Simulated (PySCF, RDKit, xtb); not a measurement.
# Solving BSiH4S+, step by step

Only the formula BSiH4S+ is given (charge +1). Aim: find the structure of lowest free energy at 298.15 K, then its properties.

The funnel: GFN2-xTB relaxations, single points with a density functional, relaxations at PBE0-D3(BJ)/pcseg-1, harmonic vibrations (at GFN2-xTB), and a last energy at a higher level. All values are calculated.

3 further runs of the same task are left out: 1 that didn't finish, 2 set aside as unsound or not needed.

### 1 Candidates

All bonding patterns within simple valence rules are listed by program: one Lewis structure each, at most two rings and one unusual centre or charged pair. O–O, O–halogen and N–halogen bonds and N–N–N chains are not drawn. That gives 19 candidates.

c019 B[SH]=[SiH+]; c046 B[Si][SH2+] (triplet); c192 B[S+]=[SiH2]; c260 [SiH2]=B[SH2+]; c294 [BH3-][S+]=[SiH+]; c432 B[Si][SH2+]; c435 B=[SH][SiH2+]; c471 [SiH2+]BS; c536 [BH+][SiH2]S; c546 [SiH3]B=[SH+]; c563 [SiH]B[SH2+]; c663 [B+]=[SH][SiH3]; c711 [SiH]B[SH2+] (triplet); c713 B1[SiH2][SH+]1; c746 [BH3-][Si+]=[SH+]; c826 B[SiH]=[SH+]; c917 B=[S+][SiH3]; c944 B=[SiH][SH2+]; c976 [BH2-]1[SiH+][SH+]1.

Candidates are built by distance geometry, with a force field where one applies, in up to four conformers (letters a to d). 6 starts with atoms placed at random are added, to find patterns that the rules miss.

### 2 Search with GFN2-xTB

All 27 starts are relaxed the same way. One of them, c663a (enumerated, embedded by distance geometry and UFF), in full:

File start.xyz:

```xyz
7
c663a
B     -3.175540    -0.214856    -0.561607
S     -1.555249     0.108728    -0.139361
Si    -0.922440    -1.244811     1.379535
H     -0.645481    -0.119102    -1.179562
H     -1.807031    -1.171486     2.523861
H      0.460584    -1.004200     1.752687
H     -1.009060    -2.658394     0.826039
```

On the command line:

```console
$ xtb start.xyz --gfn 2 --opt --chrg 1
```

Output, cut to the lines that bear on the results:

```text
* xtb version 6.7.1
[...]
          :  # basis functions                  28          :
[...]
          :  # electrons                        16          :
[...]
          :  Hamiltonian                  GFN2-xTB          :
[...]
          :  net charge                          1          :
          :  unpaired electrons                  0          :
[...]
   *** convergence criteria satisfied after 13 iterations ***
[...]
   *** GEOMETRY OPTIMIZATION CONVERGED AFTER 10 ITERATIONS ***
[...]
   *** convergence criteria satisfied after 3 iterations ***
[...]
         ::                     SUMMARY                     ::
         :::::::::::::::::::::::::::::::::::::::::::::::::::::
         :: total energy              -7.686070257795 Eh    ::
         :: gradient norm              0.000715942431 Eh/a0 ::
         :: HOMO-LUMO gap              1.389918680437 eV    ::
         ::.................................................::
         :: SCC energy                -7.742245673005 Eh    ::
         :: -> isotropic ES            0.119053168701 Eh    ::
         :: -> anisotropic ES         -0.001256628225 Eh    ::
         :: -> anisotropic XC         -0.013114157928 Eh    ::
         :: -> dispersion             -0.003425577476 Eh    ::
         :: repulsion energy           0.056175415211 Eh    ::
         :: add. restraining           0.000000000000 Eh    ::
         :: total charge               1.000000000000 e     ::
         :::::::::::::::::::::::::::::::::::::::::::::::::::::
[...]
         8        2.0000           -0.5389709             -14.6661 (HOMO)
         9                         -0.4878923             -13.2762 (LUMO)
[...]
          | TOTAL ENERGY               -7.686070257795 Eh   |
          | GRADIENT NORM               0.000715942431 Eh/α |
          | HOMO-LUMO GAP               1.389918680437 eV   |
           -------------------------------------------------
[...]
```

### 3 Distinct minima at GFN2-xTB

27 of the 27 relaxations converged; the search merged 4 into others by its test of bonds and energy. 23 distinct structures remain, the lowest 22 here:

| label | start | SMILES after | spin | energy (kcal/mol) | note |
| --- | --- | --- | --- | --- | --- |
| c192a | drawn | B[S+]=[SiH2] | singlet | 0.0 |  |
| c917a | drawn | B=[S+][SiH3] | singlet | 6.1 |  |
| c713a | drawn and random | [SiH2+]BS | singlet | 9.5 | bonds changed |
| c966 | random | [SiH2+]BS | singlet | 11.5 |  |
| c471a | drawn | [SiH2+]BS | singlet | 11.7 |  |
| c976a | drawn | [BH2]1[SiH][SH]1 ‡ | singlet | 17.5 |  |
| c746a | drawn | [BH3][Si][SH] ‡ | singlet | 17.6 |  |
| c826a | drawn | B[SiH]=[SH+] | singlet | 18.2 |  |
| c294a | drawn | B.[SiH]#[S+] | singlet | 28.2 | fell apart |
| c393 | random | [BH2][SH][SiH] ‡ | singlet | 30.3 |  |
| c019a | drawn | [BH2][SH][SiH] ‡ | singlet | 30.4 |  |
| c708 | random | [Si][BH2][SH2] ‡ | singlet | 41.3 |  |
| c260a | drawn and random | [SiH]B[SH2+] | singlet | 46.6 | bonds changed |
| c563a | drawn | [SiH]B[SH2+] | singlet | 50.3 |  |
| c546a | drawn | [SiH3]B=[SH+] | singlet | 51.9 |  |
| c432a | drawn | B[Si][SH2+] | singlet | 52.7 |  |
| c944a | drawn | B=[SiH][SH2+] | singlet | 68.4 |  |
| c981 | random | B=[SiH][SH2+] | singlet | 69.3 |  |
| c046b | drawn | B[Si][SH2+] | triplet | 72.2 |  |
| c046a | drawn | B[Si][SH2+] | triplet | 73.1 |  |
| c711a | drawn | [SiH]B[SH2+] | triplet | 78.8 |  |
| c435a | drawn | [BH][SH].[SiH2] ‡ | singlet | 81.5 | fell apart |

‡ marks the bonded skeleton alone, with all bonds drawn single: no Lewis structure was assigned that passes a check against the bond lengths.

GFN2-xTB has no spin polarisation, so it can't rank spin states and is rough for open shells.

### 4 Screening with a density functional

A choice of the minima (the low ones first, few conformers of a pattern, up to a cap) and the lowest that fell apart get a single point at r2SCAN-D4/def2-SVP on the tight-binding geometry, and one at HF/STO-3G for comparison. Some singlets are also tried as triplets at the same geometry (label ending in t). The first, c192a:

File mol.xyz:

```xyz
7
BH4SSi
B     -2.060393     0.491244     0.791393
S     -1.428508    -0.619854    -0.477626
Si    -0.488807    -2.224812     0.479322
H     -2.613482     1.434776     0.399104
H     -1.913037     0.258031     1.921020
H     -0.333426    -2.401388     1.915459
H      0.037033    -3.217522    -0.437545
```

File input.py:

```python
from pyscf import gto, dft

mol = gto.M(
    atom='mol.xyz',
    basis='def2-svp',
    verbose=3,
    charge=1,
    max_memory=3720,
)

myscf = dft.RKS(mol, xc='r2scan')
myscf = myscf.density_fit(auxbasis='def2-universal-jkfit')
myscf.conv_tol = 1e-09
myscf.max_cycle = 100
myscf.grids.level = 3
myscf.disp = 'd4'
myscf.kernel()
if not myscf.converged:
    myscf = myscf.newton().run(myscf.mo_coeff, myscf.mo_occ)

etot = myscf.e_tot
print(f'total energy: {etot:.8f} hartree')
```

On the command line:

```console
$ OMP_NUM_THREADS=2 python input.py
```

Output:

```text
converged SCF energy = -714.323580630211
total energy: -714.32358063 hartree
```

Wall time 3.6 s (2 threads of Intel Xeon 6975P-C (Granite Rapids), shared host); peak memory 0.34 GiB.

Relative energies in kcal/mol, each column from its lowest structure that stays in one piece:

```
 label              SMILES     spin  GFN2-xTB  HF/STO-3G  r2SCAN-D4/def2-SVP
 c192a        B[S+]=[SiH2]  singlet       0.0        0.0                 0.0
 c917a        B=[S+][SiH3]  singlet       6.1        6.9                 1.2
 c713a           [SiH2+]BS  singlet       9.5        9.1                 9.0
  c966           [SiH2+]BS  singlet      11.5       15.1                11.1
 c826a        B[SiH]=[SH+]  singlet      18.2       22.2                15.4
 c976a  [BH2]1[SiH][SH]1 ‡  singlet      17.5       42.0                25.4
 c746a     [BH3][Si][SH] ‡  singlet      17.6       65.6                35.0
 c294a        B.[SiH]#[S+]  singlet      28.2       80.8                50.7
c192at        B[S+]=[SiH2]  triplet         –          –                81.1
c713at           [SiH2+]BS  triplet         –          –                85.6
c917at        B=[S+][SiH3]  triplet         –          –                98.4
```

‡ marks the bonded skeleton alone, with all bonds drawn single: no Lewis structure was assigned that passes a check against the bond lengths.

Measured from c192a, GFN2-xTB misplaces c746a by 17 kcal/mol against r2SCAN-D4/def2-SVP, so minima dropped on its energies alone could hide the lowest isomer.

### 5 Refinement at PBE0-D3(BJ)/pcseg-1

4 candidates are relaxed at PBE0-D3(BJ)/pcseg-1 (chosen among the lowest in one piece). The first, c192a:

File run.py:

```python
# B[S+]=[SiH2]
from pyscf import gto, dft
from pyscf.geomopt.geometric_solver import kernel as optimise

molecule = gto.M(
    atom='''
B       -2.060393       0.491244       0.791393
S       -1.428508      -0.619854      -0.477626
Si      -0.488807      -2.224812       0.479322
H       -2.613482       1.434776       0.399104
H       -1.913037       0.258031       1.921020
H       -0.333426      -2.401388       1.915459
H        0.037033      -3.217522      -0.437545
''',
    basis='pcseg-1',
    max_memory=3720,
    verbose=3,
    charge=1,
)

ks = dft.RKS(molecule, xc='pbe0')
ks = ks.density_fit(auxbasis='def2-universal-jkfit')
ks.disp = 'd3bj'
ks.conv_tol = 1e-09
ks.max_cycle = 100
ks.grids.level = 3
converged, mol_eq = optimise(ks, maxsteps=120, convergence_set='GAU')
print('converged:', converged)
print(mol_eq.tostring())

ks.reset(mol_eq)
molecule = mol_eq
ks.kernel()
if not ks.converged:
    ks = ks.newton().run(ks.mo_coeff, ks.mo_occ)
energy = ks.e_tot
print('E = %.10f Eh' % energy)
```

On the command line:

```console
$ OMP_NUM_THREADS=2 python run.py
```

Output:

```text
#|     Arguments passed to driver run_optimizer():      |#
convergence_set           GAU
maxiter                   120
----------------------------------------------------------
Custom engine selected.
Bonds will be generated from interatomic distances less than 1.20 times sum of covalent radii
21 internal coordinates being used (instead of 21 Cartesians)
Internal coordinate system (atoms numbered from 1):
Distance 1-2
Distance 1-4
Distance 1-5
Distance 2-3
Distance 3-6
Distance 3-7
Angle 2-1-5
Angle 4-1-5
Angle 1-2-3
Angle 2-3-7
Angle 6-3-7
Out-of-Plane 1-2-4-5
Out-of-Plane 3-2-6-7
Dihedral 4-1-2-3
Dihedral 5-1-2-3
Dihedral 1-2-3-6
Dihedral 1-2-3-7
Translation-X 1-7
Translation-Y 1-7
Translation-Z 1-7
Rotation-A 1-7
Rotation-B 1-7
Rotation-C 1-7
> ===== Optimization Info: ====
> Job type: Energy minimization
> Maximum number of optimization cycles: 120
> Initial / maximum trust radius (Angstrom): 0.100 / 0.300
> Convergence Criteria:
> Will converge when all 5 criteria are reached:
>  |Delta-E| < 1.00e-06
>  RMS-Grad  < 3.00e-04
>  Max-Grad  < 4.50e-04
>  RMS-Disp  < 1.20e-03
>  Max-Disp  < 1.80e-03
> === End Optimization Info ===

Geometry optimization cycle 1
Cartesian coordinates (Angstrom)
 Atom        New coordinates             dX        dY        dZ
   B  -2.060393   0.491244   0.791393    0.000000  0.000000  0.000000
   S  -1.428508  -0.619854  -0.477626    0.000000  0.000000  0.000000
  Si  -0.488807  -2.224812   0.479322    0.000000  0.000000  0.000000
   H  -2.613482   1.434776   0.399104    0.000000  0.000000  0.000000
   H  -1.913037   0.258031   1.921020    0.000000  0.000000  0.000000
   H  -0.333426  -2.401388   1.915459    0.000000  0.000000 -0.000000
   H   0.037033  -3.217522  -0.437545   -0.000000  0.000000  0.000000

WARN: Mole.unit (angstrom) is changed to Bohr

converged SCF energy = -714.298239718945
--------------- DFRKS_Scanner gradients ---------------
         x                y                z
0 B    -0.0003173533    -0.0001444446    -0.0095416071
1 S    -0.0118787183     0.0210276224     0.0094273034
2 Si     0.0121308925    -0.0206426801     0.0106761464
3 H     0.0064583178    -0.0108469363     0.0082241028
4 H    -0.0026568585     0.0042796261    -0.0150038693
5 H     0.0007362460    -0.0017600016    -0.0109113620
6 H    -0.0044661573     0.0080941460     0.0071231903
----------------------------------------------
cycle 1: E = -714.298239719  dE = -714.298  norm(grad) = 0.0467649
Step    0 : Gradient = 1.768e-02/2.622e-02 (rms/max) Energy = -714.2982397189
Hessian Eigenvalues: 2.30000e-02 2.30000e-02 3.07890e-02 ... 2.60244e-01 2.75908e-01 2.76678e-01

Geometry optimization cycle 2
Cartesian coordinates (Angstrom)
 Atom        New coordinates             dX        dY        dZ
   B  -2.031866   0.445883   0.827468    0.028527 -0.045361  0.036075
   S  -1.428243  -0.627762  -0.529638    0.000265 -0.007908 -0.052012
  Si  -0.507347  -2.199426   0.427945   -0.018540  0.025386 -0.051377
   H  -2.595862   1.403915   0.409115    0.017620 -0.030861  0.010011
   H  -1.862913   0.182518   1.976391    0.050124 -0.075513  0.055371
   H  -0.441741  -2.224956   1.907610   -0.108315  0.176432 -0.007849
   H   0.067026  -3.260070  -0.427453    0.029993 -0.042548  0.010092
converged SCF energy = -714.302462054416
--------------- DFRKS_Scanner gradients ---------------
         x                y                z
0 B     0.0022153671    -0.0040868121    -0.0049115829
1 S    -0.0047402335     0.0086944816     0.0053828772
2 Si     0.0038099113    -0.0068708255     0.0006725399
3 H     0.0004540158    -0.0008085431    -0.0007734519
4 H    -0.0010245622     0.0016827987     0.0001673847
5 H    -0.0004089892     0.0010410032     0.0002205268
6 H    -0.0002958307     0.0003602876    -0.0007637384
----------------------------------------------
cycle 2: E = -714.302462054  dE = -0.00422234  norm(grad) = 0.0155697
Step    1 : Displace = 9.924e-02/2.072e-01 (rms/max) Trust = 1.000e-01 (=) Grad = 5.885e-03/1.127e-02 (rms/max) E (change) = -714.3024620544 (-4.222e-03) Quality = 1.034
Hessian Eigenvalues: 2.29887e-02 2.30000e-02 3.07895e-02 ... 2.59829e-01 2.76334e-01 3.10022e-01

Geometry optimization cycle 3
Cartesian coordinates (Angstrom)
 Atom        New coordinates             dX        dY        dZ
   B  -2.018744   0.423959   0.810428    0.013123 -0.021923 -0.017040
   S  -1.430450  -0.640384  -0.587699   -0.002207 -0.012622 -0.058061
  Si  -0.528827  -2.163395   0.425300   -0.021480  0.036031 -0.002645
   H  -2.601433   1.410170   0.475618   -0.005571  0.006256  0.066503
   H  -1.802974   0.099907   1.941462    0.059939 -0.082611 -0.034929
   H  -0.492609  -2.159832   1.909773   -0.050868  0.065124  0.002163
   H   0.073235  -3.251414  -0.382949    0.006209  0.008656  0.044505
converged SCF energy = -714.303162944272
--------------- DFRKS_Scanner gradients ---------------
         x                y                z
0 B     0.0010264761    -0.0021187976    -0.0039576653
1 S     0.0008719543    -0.0012792646     0.0024919284
2 Si    -0.0007154496     0.0012855141    -0.0014989866
3 H    -0.0014555945     0.0025529951     0.0006105590
4 H     0.0000715152     0.0000217735     0.0021041215
5 H    -0.0002278992     0.0004924933     0.0017500057
6 H     0.0004427476    -0.0009446939    -0.0014984249
----------------------------------------------
cycle 3: E = -714.303162944  dE = -0.00070089  norm(grad) = 0.00737272
Step    2 : Displace = 6.687e-02/1.076e-01 (rms/max) Trust = 1.414e-01 (+) Grad = 2.787e-03/4.605e-03 (rms/max) E (change) = -714.3031629443 (-7.009e-04) Quality = 0.992
Hessian Eigenvalues: 2.28942e-02 2.30014e-02 3.07934e-02 ... 2.64989e-01 2.77885e-01 3.04325e-01

Geometry optimization cycle 4
Cartesian coordinates (Angstrom)
 Atom        New coordinates             dX        dY        dZ
   B  -2.014293   0.417949   0.817708    0.004451 -0.006010  0.007280
   S  -1.437501  -0.635881  -0.597844   -0.007051  0.004503 -0.010145
  Si  -0.536230  -2.153647   0.424543   -0.007403  0.009749 -0.000757
   H  -2.593850   1.396724   0.470760    0.007583 -0.013446 -0.004857
   H  -1.793749   0.088856   1.943193    0.009225 -0.011051  0.001732
   H  -0.499592  -2.153912   1.904819   -0.006984  0.005920 -0.004954
   H   0.072316  -3.241935  -0.371297   -0.000919  0.009479  0.011652
converged SCF energy = -714.30325342884
--------------- DFRKS_Scanner gradients ---------------
         x                y                z
0 B     0.0006054240    -0.0009270194    -0.0000213390
1 S     0.0003961583    -0.0006342692    -0.0002526866
2 Si    -0.0006192401     0.0009897722     0.0001840389
3 H    -0.0002498650     0.0003212024    -0.0004584222
4 H    -0.0000495894     0.0001147222     0.0008488609
5 H     0.0000004965     0.0000295825     0.0002429181
6 H    -0.0000672245     0.0001154236    -0.0005412378
----------------------------------------------
cycle 4: E = -714.303253429  dE = -9.04846e-05  norm(grad) = 0.00217463
Step    3 : Displace = 1.330e-02/1.618e-02 (rms/max) Trust = 2.000e-01 (+) Grad = 8.219e-04/1.182e-03 (rms/max) E (change) = -714.3032534288 (-9.048e-05) Quality = 0.914
Hessian Eigenvalues: 2.28292e-02 2.30106e-02 3.08091e-02 ... 2.72924e-01 2.80592e-01 3.10505e-01

Geometry optimization cycle 5
Cartesian coordinates (Angstrom)
 Atom        New coordinates             dX        dY        dZ
   B  -2.015963   0.419233   0.816957   -0.001670  0.001284 -0.000751
   S  -1.440200  -0.634876  -0.599249   -0.002699  0.001005 -0.001405
  Si  -0.535505  -2.155427   0.421470    0.000726 -0.001781 -0.003073
   H  -2.593814   1.400103   0.478735    0.000037  0.003378  0.007975
   H  -1.791743   0.083843   1.937919    0.002005 -0.005013 -0.005274
   H  -0.503223  -2.147944   1.900599   -0.003631  0.005968 -0.004220
   H   0.076280  -3.247534  -0.364714    0.003964 -0.005599  0.006582
converged SCF energy = -714.303269949091
--------------- DFRKS_Scanner gradients ---------------
         x                y                z
0 B    -0.0001131024     0.0000759062     0.0000975076
1 S     0.0000462040    -0.0000032978    -0.0001043136
2 Si     0.0002386284    -0.0004171907     0.0002457699
3 H     0.0001299219    -0.0001923017     0.0001549286
4 H    -0.0000470850     0.0001428620    -0.0001350798
5 H    -0.0001171806     0.0001933711    -0.0002368376
6 H    -0.0001208937     0.0002100148    -0.0000200742
----------------------------------------------
cycle 5: E = -714.303269949  dE = -1.65203e-05  norm(grad) = 0.000785849
Step    4 : Displace = 6.730e-03/9.577e-03 (rms/max) Trust = 2.828e-01 (+) Grad = 2.970e-04/5.398e-04 (rms/max) E (change) = -714.3032699491 (-1.652e-05) Quality = 0.904
Hessian Eigenvalues: 2.27212e-02 2.29554e-02 3.08998e-02 ... 2.75999e-01 2.85477e-01 3.21373e-01

Geometry optimization cycle 6
Cartesian coordinates (Angstrom)
 Atom        New coordinates             dX        dY        dZ
   B  -2.016597   0.420630   0.816591   -0.000634  0.001396 -0.000366
   S  -1.441215  -0.634754  -0.598514   -0.001015  0.000123  0.000735
  Si  -0.535801  -2.155309   0.422011   -0.000297  0.000119  0.000541
   H  -2.594253   1.401697   0.477216   -0.000439  0.001594 -0.001519
   H  -1.793454   0.084603   1.937798   -0.001710  0.000761 -0.000121
   H  -0.499935  -2.152769   1.901655    0.003288 -0.004824  0.001056
   H   0.075868  -3.247394  -0.365184   -0.000411  0.000140 -0.000470
converged SCF energy = -714.30327167357
--------------- DFRKS_Scanner gradients ---------------
         x                y                z
0 B     0.0000326296     0.0000277995    -0.0000142653
1 S    -0.0000414149     0.0000863350    -0.0001148410
2 Si     0.0000862235    -0.0001404184     0.0001953905
3 H     0.0000024239    -0.0000442620     0.0000652220
4 H    -0.0000357923     0.0000361929    -0.0000555915
5 H    -0.0000016752     0.0000001012    -0.0000319835
6 H    -0.0000260177     0.0000435840    -0.0000421366
----------------------------------------------
cycle 6: E = -714.303271674  dE = -1.72448e-06  norm(grad) = 0.000327117
Step    5 : Displace = 2.627e-03/5.918e-03 (rms/max) Trust = 3.000e-01 (+) Grad = 1.236e-04/2.556e-04 (rms/max) E (change) = -714.3032716736 (-1.724e-06) Quality = 0.989
Hessian Eigenvalues: 2.20376e-02 2.29290e-02 3.17616e-02 ... 2.78738e-01 2.89197e-01 3.11491e-01

Geometry optimization cycle 7
Cartesian coordinates (Angstrom)
 Atom        New coordinates             dX        dY        dZ
   B  -2.017098   0.420185   0.816915   -0.000502 -0.000445  0.000324
   S  -1.442316  -0.635054  -0.598579   -0.001101 -0.000301 -0.000065
  Si  -0.536309  -2.155166   0.421435   -0.000507  0.000143 -0.000576
   H  -2.593584   1.401942   0.477060    0.000669  0.000245 -0.000157
   H  -1.793397   0.083899   1.938074    0.000057 -0.000704  0.000276
   H  -0.500358  -2.152283   1.901214   -0.000424  0.000485 -0.000442
   H   0.076251  -3.247634  -0.364701    0.000383 -0.000239  0.000483
converged SCF energy = -714.303271864643
--------------- DFRKS_Scanner gradients ---------------
         x                y                z
0 B    -0.0000347086    -0.0000472630    -0.0000034117
1 S     0.0000121598     0.0000307282    -0.0000245802
2 Si     0.0000058478    -0.0000028660     0.0000323092
3 H     0.0000091703     0.0000234021    -0.0000058568
4 H     0.0000214452     0.0000076889     0.0000038916
5 H     0.0000018381    -0.0000017195     0.0000173216
6 H     0.0000006884    -0.0000006609    -0.0000179527
----------------------------------------------
cycle 7: E = -714.303271865  dE = -1.91073e-07  norm(grad) = 8.97913e-05
Step    6 : Displace = 7.727e-04/9.610e-04 (rms/max) Trust = 3.000e-01 (=) Grad = 3.394e-05/5.874e-05 (rms/max) E (change) = -714.3032718646 (-1.911e-07) Quality = 0.747
Hessian Eigenvalues: 2.20376e-02 2.29290e-02 3.17616e-02 ... 2.78738e-01 2.89197e-01 3.11491e-01
Converged! =D

converged: True
B          -2.01709830        0.42018478        0.81691501
S          -1.44231608       -0.63505431       -0.59857856
Si         -0.53630863       -2.15516572        0.42143499
H          -2.59358412        1.40194170        0.47705960
H          -1.79339698        0.08389948        1.93807415
H          -0.50035841       -2.15228309        1.90121370
H           0.07625112       -3.24763363       -0.36470128
converged SCF energy = -714.303271864848
E = -714.3032718648 Eh
```

Wall time 26 s (2 threads of Intel Xeon 6975P-C (Granite Rapids), shared host); peak memory 0.73 GiB.

Energy change by step (eV): 0.0000, -0.1149, -0.1340, -0.1364, -0.1369, -0.1369, -0.1369.

After the run. Bond lengths: B1–S2 1.857 Å, S2–Si3 2.043 Å, B1–H4 1.188 Å, B1–H5 1.192 Å, Si3–H6 1.480 Å, Si3–H7 1.479 Å. Angles: B1–S2–Si3 100.3°, S2–B1–H4 113.7°, S2–B1–H5 119.9°, S2–Si3–H6 120.6°, S2–Si3–H7 117.9°, H4–B1–H5 126.4°, H6–Si3–H7 121.5°.

(Part 1 of 3 ends here.)
